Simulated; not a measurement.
Species: fluorine atom, F (charge 0, doublet).

Property: electron affinity (to the singlet state of charge -1; a negative value means that the extra electron is unbound and the number depends on the basis; each state is the SCF solution reached for its spin), in eV. Cores are frozen in the correlated levels unless marked. UHF or UKS for open shells. Spin-orbit coupling is left out. No relativistic terms. Anions need diffuse functions: aug- sets have them; def2-D sets add few. Basis-set limits of correlation are two-point, X^-3; Hartree-Fock from the larger set.

| level | program | electron affinity (eV) | minus last row |
|---|---|---|---|
| CAM-B3LYP/def2-TZVPD | unnamed code | 3.54 | 0.10 |
| MP2/aug-cc-pVDZ | unnamed code | 3.54 | 0.10 |
| MP2/def2-SVPD | unnamed code | 3.60 | 0.16 |
| RI-MP2/CBS(aug-cc-pVTZ,aug-cc-pVQZ) | unnamed code | 3.78 | 0.34 |
| SCS-MP2/aug-cc-pVDZ | unnamed code | 3.36 | -0.08 |
| SCS-MP2/def2-QZVPPD | unnamed code | 3.47 | 0.03 |
| CCSD(T)/CBS(aug-cc-pVTZ,aug-cc-pVQZ) | unnamed code | 3.44 | 0.00 |

The program is a code for electronic structure.
